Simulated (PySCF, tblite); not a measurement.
# C₅H₈O: changes of charge

Aim: compute the changes of charge of C₅H₈O (`CC(=O)C1CC1`).

Computed with tblite 0.8.0 and PySCF 2.14.0 and routines of our own; the level stands in each step. Atoms count from 0.

## 1. The starting structure

14 atoms, charge 0, multiplicity 1; geometry from: start built from the parent or by distance geometry.

## 2. Optimising the geometry with GFN2-xTB

The job: settings as JSON, then the geometry in Å.

```
{"job": {"kind": "relax", "xc": "GFN2-xTB", "basis": "xTB"}, "charge": 0, "multiplicity": 1}
C      2.183100     0.039100    -0.341800
C      0.831000    -0.380400     0.197600
O      0.750900    -1.222900     1.122900
C     -0.358300     0.269000    -0.414600
C     -1.568800     0.565100     0.464500
C     -1.644600    -0.533400    -0.575300
H      2.215200    -0.187600    -1.413100
H      2.984300    -0.474200     0.185100
H      2.305000     1.113100    -0.186500
H     -0.137500     0.966100    -1.175000
H     -1.558600     0.280400     1.493400
H     -2.114200     1.479300     0.249900
H     -1.676400    -1.551100    -0.185800
H     -2.212500    -0.363400    -1.470600
```

Command:

```console
> OMP_NUM_THREADS=1 python redox_run.py task.json out
```

One launch serves the whole session: the jobs run in the order shown.

Output:

```text
step      E/eV     max force
  0    -511.87890    3.006
  1    -511.92985    3.378
  2    -511.99508    0.581
  3    -512.00087    0.165
  4    -512.00417    0.206
  5    -512.00728    0.232
  6    -512.00998    0.142
  7    -512.01219    0.119
  8    -512.01371    0.117
  9    -512.01486    0.098
 10    -512.01607    0.087
 11    -512.01736    0.086
 12    -512.01834    0.064
 13    -512.01880    0.042
 14    -512.01898    0.034
 15    -512.01912    0.034
 16    -512.01928    0.035
 17    -512.01942    0.032
 18    -512.01950    0.024
 19    -512.01955    0.015
 20    -512.01959    0.022
 21    -512.01963    0.024
 22    -512.01967    0.018
 23    -512.01971    0.016
 24    -512.01976    0.020
 25    -512.01980    0.021
 26    -512.01984    0.016
 27    -512.01987    0.012
 28    -512.01989    0.011
 29    -512.01991    0.012
 30    -512.01992    0.009
```

The steps of the relaxation:

| step | energy from step 0 (eV) | largest force (eV/Å) |
| --- | --- | --- |
| 0 | 0.0000 | 3.0064 |
| 1 | -0.0510 | 3.3775 |
| 2 | -0.1162 | 0.5814 |
| 3 | -0.1220 | 0.1655 |
| 4 | -0.1253 | 0.2065 |
| 5 | -0.1284 | 0.2317 |
| 6 | -0.1311 | 0.1421 |
| 7 | -0.1333 | 0.1190 |
| 8 | -0.1348 | 0.1168 |
| 9 | -0.1360 | 0.0979 |
| 10 | -0.1372 | 0.0867 |
| 11 | -0.1385 | 0.0858 |
| 12 | -0.1394 | 0.0645 |
| 13 | -0.1399 | 0.0418 |
| 14 | -0.1401 | 0.0336 |
| 15 | -0.1402 | 0.0342 |
| 16 | -0.1404 | 0.0353 |
| 17 | -0.1405 | 0.0316 |
| 18 | -0.1406 | 0.0239 |
| 19 | -0.1406 | 0.0146 |
| 20 | -0.1407 | 0.0221 |
| 21 | -0.1407 | 0.0239 |
| 22 | -0.1408 | 0.0185 |
| 23 | -0.1408 | 0.0162 |
| 24 | -0.1409 | 0.0200 |
| 25 | -0.1409 | 0.0207 |
| 26 | -0.1409 | 0.0162 |
| 27 | -0.1410 | 0.0123 |
| 28 | -0.1410 | 0.0108 |
| 29 | -0.1410 | 0.0117 |
| 30 | -0.1410 | 0.0088 |

Close pairs (by a distance rule), those that changed most:

| bond | before (Å) | after (Å) | change (Å) |
| --- | --- | --- | --- |
| C1–O2 | 1.254 | 1.208 | -0.046 |
| C4–C5 | 1.514 | 1.483 | -0.032 |
| C3–H9 | 1.055 | 1.082 | +0.027 |
| C3–C4 | 1.525 | 1.513 | -0.012 |
| C4–H10 | 1.068 | 1.079 | +0.012 |
| C3–C5 | 1.525 | 1.513 | -0.011 |
| C5–H12 | 1.090 | 1.079 | -0.011 |
| C0–H6 | 1.095 | 1.088 | -0.007 |

The next job starts from the end point, and lists it.

## 3. Infrared spectrum with GFN2-xTB

The job: settings as JSON, then the geometry in Å.

```
{"job": {"kind": "ir", "xc": "GFN2-xTB", "basis": "xTB"}, "charge": 0, "multiplicity": 1}
C      2.148770     0.036508    -0.328391
C      0.807462    -0.389052     0.219585
O      0.690248    -1.202952     1.105009
C     -0.355499     0.274727    -0.419349
C     -1.563780     0.558876     0.446113
C     -1.630507    -0.527710    -0.560685
H      2.194111    -0.181565    -1.393558
H      2.947996    -0.489682     0.185864
H      2.273368     1.109331    -0.195544
H     -0.116867     0.983836    -1.201012
H     -1.483240     0.278205     1.485240
H     -2.101913     1.477340     0.268467
H     -1.596044    -1.546271    -0.205141
H     -2.215460    -0.382536    -1.455908
```

Output:

```text
mode    cm-1     km/mol
  1      62.4      2.66
  2     125.0      0.48
  3     219.0      4.25
  4     232.4      0.49
  5     371.2      2.87
  6     582.2      2.50
  7     583.6      9.82
  8     775.9      1.37
  9     815.4      2.10
 10     859.4      0.02
 11     928.5      2.43
 12     973.1      8.54
 13    1002.6     32.27
 14    1003.3     18.55
 15    1069.7     14.45
 16    1073.6      0.73
 17    1077.5     41.15
 18    1088.7      0.89
 19    1155.9      0.00
 20    1163.9    126.92
 21    1254.0     17.34
 22    1361.0     25.21
 23    1367.3     68.19
 24    1417.6      0.12
 25    1455.4     11.56
 26    1461.9      9.66
 27    1472.1     10.19
 28    1752.6    288.93
 29    3023.3     12.74
 30    3028.8      4.74
 31    3058.6     13.72
 32    3061.6     25.02
 33    3088.9     13.97
 34    3090.3     25.30
 35    3100.2      0.77
 36    3118.0     39.87
ZPE 306.691  H(298)-E 326.603  G(298)-E 227.586 kJ/mol  S 332.10 J/(mol K)
```

The strongest bands and the atoms that carry them (share of the mass-weighted mode):

| cm⁻¹ | km/mol | atoms |
| --- | --- | --- |
| 1003 | 32.3 | C3 28 %, C5 18 %, C4 18 % |
| 1078 | 41.1 | C3 22 %, H10 13 %, H12 13 %, H9 11 % |
| 1164 | 126.9 | C1 39 %, H9 28 %, H7 14 % |
| 1361 | 25.2 | C3 25 % |
| 1367 | 68.2 | H8 19 %, H6 19 %, C0 15 %, H7 13 % |
| 1753 | 288.9 | C1 62 %, O2 36 % |
| 3090 | 25.3 | H13 43 %, H11 38 % |
| 3118 | 39.9 | H10 27 %, H12 27 %, H13 17 %, H11 17 % |

## 4. Relaxing the molecule at PBE0-D3(BJ)/def2-SVP

Settings changed since step 3:

```diff
@@ -1,2 +1,2 @@
-{"job": {"kind": "ir", "xc": "GFN2-xTB", "basis": "xTB"}, "charge": 0, "multiplicity": 1}
+{"job": {"xc": "PBE0", "basis": "def2-SVP", "d3": "d3bj", "grid": 1, "kind": "geom"}, "charge": 0, "multiplicity": 1}
 C      2.148770     0.036508    -0.328391
```

Output:

```text
step   0  E = -270.04185780  max force = 0.009201
step   1  E = -270.04317467  max force = 0.001805
step   2  E = -270.04320360  max force = 0.000277
step   3  E = -270.04320951  max force = 0.000237
optimisation converged
```

Run time: 20 s. Hardware: 1 thread of Arm Neoverse V1, shared host; peak memory 0.52 GiB.

Along the way:

| step | energy from step 0 (eV) | largest force component (eV/Å) |
| --- | --- | --- |
| 0 | 0.0000 | 0.4731 |
| 1 | -0.0358 | 0.0928 |
| 2 | -0.0366 | 0.0142 |
| 3 | -0.0368 | 0.0122 |

Distances of close pairs at the start and the end, largest changes first:

| bond | before (Å) | after (Å) | change (Å) |
| --- | --- | --- | --- |
| C5–H12 | 1.079 | 1.093 | +0.014 |
| C4–H10 | 1.079 | 1.093 | +0.014 |
| C0–H8 | 1.088 | 1.102 | +0.014 |
| C0–H6 | 1.088 | 1.102 | +0.014 |
| C5–H13 | 1.079 | 1.093 | +0.013 |
| C4–H11 | 1.079 | 1.093 | +0.013 |
| C3–H9 | 1.082 | 1.093 | +0.011 |
| C0–H7 | 1.086 | 1.097 | +0.010 |

The next job starts from the end point, and lists it.

| at the end point | value |
| --- | --- |
| point group (found at 0.08 Å tolerance) | Cs |
| rotational constants (GHz, main isotopes) | 7.243, 2.644, 2.311 |
| dipole moment (D) | 2.76 |

## 5. Harmonic vibrations (C5H8O): PBE0-D3(BJ)/def2-SVP

The job: settings as JSON, then the geometry in Å.

```
{"job": {"xc": "PBE0", "basis": "def2-SVP", "d3": "d3bj", "grid": 2, "kind": "hessian"}, "charge": 0, "multiplicity": 1}
C      2.159906     0.052371    -0.325574
C      0.810245    -0.350439     0.207745
O      0.685501    -1.154178     1.105044
C     -0.376033     0.292417    -0.430374
C     -1.581507     0.531646     0.450752
C     -1.624157    -0.553589    -0.556991
H      2.220455    -0.163356    -1.404290
H      2.949926    -0.488655     0.209329
H      2.304011     1.138467    -0.208888
H     -0.172697     1.017195    -1.222833
H     -1.459239     0.237998     1.496576
H     -2.155478     1.444513     0.275286
H     -1.532407    -1.579850    -0.191760
H     -2.227913    -0.420657    -1.457764
```

Output:

```text
coarse grid: 11480 points
cycle   1  E = -269.8695775733  dE =  8.081e-01  |g| = 7.731e-01  |ddm| = 3.863e+00
cycle   2  E = -269.4812908916  dE =  3.883e-01  |g| = 1.593e+00  |ddm| = 3.649e+00
cycle   3  E = -269.9916117459  dE = -5.103e-01  |g| = 1.504e-01  |ddm| = 2.874e+00
cycle   4  E = -269.9968123200  dE = -5.201e-03  |g| = 5.440e-02  |ddm| = 2.034e-01
cycle   5  E = -269.9975158960  dE = -7.036e-04  |g| = 9.077e-03  |ddm| = 5.868e-02
cycle   6  E = -269.9975325029  dE = -1.661e-05  |g| = 3.577e-03  |ddm| = 1.187e-02
cycle   7  E = -269.9975354935  dE = -2.991e-06  |g| = 7.598e-04  |ddm| = 5.953e-03
final grid: 110224 points
cycle   8  E = -270.0431897955  dE = -1.259e-05  |g| = 1.160e-02  |ddm| = 3.051e-02
cycle   9  E = -270.0431187601  dE =  7.104e-05  |g| = 2.215e-02  |ddm| = 3.364e-02
cycle  10  E = -270.0432181580  dE = -9.940e-05  |g| = 2.095e-03  |ddm| = 2.447e-02
cycle  11  E = -270.0432191560  dE = -9.980e-07  |g| = 1.314e-04  |ddm| = 2.311e-03
cycle  12  E = -270.0432191588  dE = -2.825e-09  |g| = 8.765e-05  |ddm| = 3.332e-04
cycle  13  E = -270.0432191608  dE = -1.986e-09  |g| = 8.524e-06  |ddm| = 1.207e-04
cycle  14  E = -270.0432191608  dE = -1.955e-11  |g| = 2.679e-06  |ddm| = 1.563e-05
converged SCF energy = -270.0432191608

mode    cm-1
  1      65.5
  2     134.8
  3     243.5
  4     256.4
  5     379.0
  6     603.7
  7     604.3
  8     763.4
  9     802.5
 10     838.0
 11     905.2
 12     950.8
 13     979.3
 14    1041.4
 15    1057.8
 16    1087.0
 17    1108.7
 18    1116.5
 19    1193.7
 20    1198.2
 21    1238.4
 22    1353.9
 23    1416.3
 24    1417.5
 25    1430.9
 26    1444.3
 27    1490.6
 28    1850.1
 29    3058.3
 30    3147.0
 31    3154.8
 32    3157.4
 33    3197.0
 34    3199.9
 35    3258.1
 36    3267.3
ZPE 313.490  H(298)-E 333.093  G(298)-E 234.807 kJ/mol  S 329.65 J/(mol K)
```

Wall time 4.4 min (1 thread of Arm Neoverse V1, shared host); peak memory 1.7 GiB.

Zero-point energy 313.49 kJ/mol (xTB gave 306.69).

## 6. Single point (C₅H₈O): wB97X-D3(BJ)/ma-def2-TZVP

Geometry: PBE0-D3(BJ)/def2-SVP.

Settings changed since step 5:

```diff
@@ -1,2 +1,2 @@
-{"job": {"xc": "PBE0", "basis": "def2-SVP", "d3": "d3bj", "grid": 2, "kind": "hessian"}, "charge": 0, "multiplicity": 1}
+{"job": {"kind": "sp", "xc": "wB97X", "basis": "ma-def2-TZVP", "d3": "d3bj", "grid": 2}, "charge": 0, "multiplicity": 1}
 C      2.159906     0.052371    -0.325574
```

Output:

```text
coarse grid: 11480 points
cycle   1  E = -270.6398361364  dE =  1.159e+00  |g| = 8.199e-01  |ddm| = 2.821e+00
cycle   2  E = -270.5186442237  dE =  1.212e-01  |g| = 1.225e+00  |ddm| = 2.508e+00
cycle   3  E = -270.7797415945  dE = -2.611e-01  |g| = 4.833e-02  |ddm| = 1.716e+00
cycle   4  E = -270.7804635853  dE = -7.220e-04  |g| = 2.617e-02  |ddm| = 1.594e-01
cycle   5  E = -270.7806535145  dE = -1.899e-04  |g| = 6.935e-03  |ddm| = 5.614e-02
cycle   6  E = -270.7806749890  dE = -2.147e-05  |g| = 2.213e-03  |ddm| = 2.460e-02
cycle   7  E = -270.7806779373  dE = -2.948e-06  |g| = 8.845e-04  |ddm| = 1.066e-02
final grid: 110224 points
cycle   8  E = -270.7672047733  dE = -5.002e-05  |g| = 5.092e-03  |ddm| = 5.965e-02
cycle   9  E = -270.7672031338  dE =  1.640e-06  |g| = 6.207e-03  |ddm| = 8.923e-03
cycle  10  E = -270.7672095896  dE = -6.456e-06  |g| = 5.941e-04  |ddm| = 4.389e-03
cycle  11  E = -270.7672096534  dE = -6.378e-08  |g| = 2.391e-04  |ddm| = 8.734e-04
cycle  12  E = -270.7672096689  dE = -1.550e-08  |g| = 3.788e-05  |ddm| = 3.748e-04
cycle  13  E = -270.7672096696  dE = -6.880e-10  |g| = 1.691e-05  |ddm| = 1.686e-04
converged SCF energy = -270.7672096696
```

Wall time 15 s (1 thread of Arm Neoverse V1, shared host); peak memory 1 GiB.

## 7. Single point (C5H8O+ (doublet)): wB97X-D3(BJ)/ma-def2-TZVP

Geometry: PBE0-D3(BJ)/def2-SVP, that of another charge or spin state.

Settings changed since step 6:

```diff
@@ -1,2 +1,2 @@
-{"job": {"kind": "sp", "xc": "wB97X", "basis": "ma-def2-TZVP", "d3": "d3bj", "grid": 2}, "charge": 0, "multiplicity": 1}
+{"job": {"kind": "sp", "xc": "wB97X", "basis": "ma-def2-TZVP", "d3": "d3bj", "grid": 2}, "charge": 1, "multiplicity": 2}
 C      2.159906     0.052371    -0.325574
```

Output:

```text
final grid: 110224 points
cycle   1  E = -270.3221891170  dE =  7.872e-03  |g| = 5.165e-01  |ddm| = 8.528e-01
cycle   2  E = -270.2399148247  dE =  8.227e-02  |g| = 6.928e-01  |ddm| = 6.935e-01
cycle   3  E = -270.4131354988  dE = -1.732e-01  |g| = 7.151e-02  |ddm| = 4.283e-01
cycle   4  E = -270.4158117123  dE = -2.676e-03  |g| = 2.217e-02  |ddm| = 7.018e-02
cycle   5  E = -270.4165609109  dE = -7.492e-04  |g| = 1.329e-02  |ddm| = 3.405e-02
cycle   6  E = -270.4169335269  dE = -3.726e-04  |g| = 8.689e-03  |ddm| = 2.379e-02
cycle   7  E = -270.4173329093  dE = -3.994e-04  |g| = 3.007e-03  |ddm| = 4.336e-02
cycle   8  E = -270.4173989200  dE = -6.601e-05  |g| = 1.269e-03  |ddm| = 2.044e-02
cycle   9  E = -270.4174048594  dE = -5.939e-06  |g| = 5.978e-04  |ddm| = 5.810e-03
cycle  10  E = -270.4174058499  dE = -9.905e-07  |g| = 2.071e-04  |ddm| = 2.469e-03
cycle  11  E = -270.4174059797  dE = -1.298e-07  |g| = 8.449e-05  |ddm| = 6.524e-04
cycle  12  E = -270.4174059932  dE = -1.354e-08  |g| = 6.512e-05  |ddm| = 1.916e-04
cycle  13  E = -270.4174060026  dE = -9.432e-09  |g| = 2.039e-05  |ddm| = 2.774e-04
converged SCF energy = -270.4174060026
```

Wall time 32 s (1 thread of Arm Neoverse V1, shared host); peak memory 1.3 GiB.

## 8. Relaxing the molecule with GFN2-xTB

This step treats C5H8O+ (doublet), labelled `CC(=[O+])C1CC1` (the label fixes atoms and charge, not where charge and spin sit).

The job: settings as JSON, then the geometry in Å.

```
{"job": {"kind": "relax", "xc": "GFN2-xTB", "basis": "xTB"}, "charge": 1, "multiplicity": 2}
C      2.176100     0.046300    -0.330900
C      0.799500    -0.341800     0.184700
O      0.702900    -1.161800     1.108200
C     -0.378500     0.307000    -0.451000
C     -1.584700     0.527800     0.462100
C     -1.635200    -0.555300    -0.565800
H      2.220900    -0.157500    -1.415300
H      2.961400    -0.479600     0.214400
H      2.313000     1.131600    -0.210100
H     -0.182100     1.014500    -1.217500
H     -1.466200     0.234000     1.489700
H     -2.163900     1.437800     0.275200
H     -1.543600    -1.577500    -0.175200
H     -2.220500    -0.422600    -1.466600
```

Output:

```text
step      E/eV     max force
  0    -497.80444    3.515
  1    -497.85674    4.197
  2    -497.94768    0.730
  3    -497.96114    0.332
  4    -497.98464    0.541
  5    -497.99105    0.340
  6    -497.99673    0.145
  7    -497.99999    0.216
  8    -498.00457    0.249
  9    -498.00952    0.263
 10    -498.01502    0.182
 11    -498.01913    0.158
 12    -498.02185    0.142
 13    -498.02367    0.145
 14    -498.02536    0.113
 15    -498.02707    0.136
 16    -498.02847    0.090
 17    -498.02939    0.066
 18    -498.02991    0.059
 19    -498.03028    0.071
 20    -498.03065    0.058
 21    -498.03101    0.056
 22    -498.03125    0.038
 23    -498.03140    0.034
 24    -498.03152    0.032
 25    -498.03167    0.032
 26    -498.03180    0.031
 27    -498.03187    0.020
 28    -498.03190    0.010
 29    -498.03191    0.009
```

Along the way:

| step | energy from step 0 (eV) | largest force (eV/Å) |
| --- | --- | --- |
| 0 | 0.0000 | 3.5150 |
| 1 | -0.0523 | 4.1967 |
| 2 | -0.1432 | 0.7299 |
| 3 | -0.1567 | 0.3319 |
| 4 | -0.1802 | 0.5413 |
| 5 | -0.1866 | 0.3401 |
| 6 | -0.1923 | 0.1446 |
| 7 | -0.1956 | 0.2158 |
| 8 | -0.2001 | 0.2487 |
| 9 | -0.2051 | 0.2629 |
| 10 | -0.2106 | 0.1816 |
| 11 | -0.2147 | 0.1580 |
| 12 | -0.2174 | 0.1424 |
| 13 | -0.2192 | 0.1454 |
| 14 | -0.2209 | 0.1129 |
| 15 | -0.2226 | 0.1365 |
| 16 | -0.2240 | 0.0899 |
| 17 | -0.2249 | 0.0658 |
| 18 | -0.2255 | 0.0593 |
| 19 | -0.2258 | 0.0713 |
| 20 | -0.2262 | 0.0582 |
| 21 | -0.2266 | 0.0561 |
| 22 | -0.2268 | 0.0377 |
| 23 | -0.2270 | 0.0344 |
| 24 | -0.2271 | 0.0320 |
| 25 | -0.2272 | 0.0320 |
| 26 | -0.2274 | 0.0311 |
| 27 | -0.2274 | 0.0205 |
| 28 | -0.2275 | 0.0102 |
| 29 | -0.2275 | 0.0085 |

Close pairs (by a distance rule), those that changed most:

| bond | before (Å) | after (Å) | change (Å) |
| --- | --- | --- | --- |
| C1–O2 | 1.239 | 1.180 | -0.059 |
| C4–C5 | 1.494 | 1.524 | +0.030 |
| C3–C5 | 1.528 | 1.498 | -0.030 |
| C3–C4 | 1.529 | 1.499 | -0.030 |
| C1–C3 | 1.488 | 1.516 | +0.028 |
| C3–H9 | 1.061 | 1.082 | +0.020 |
| C5–H12 | 1.098 | 1.081 | -0.017 |
| C0–H6 | 1.104 | 1.090 | -0.014 |

The end geometry stands in the next job.

(Continued in part 2 of 3.)
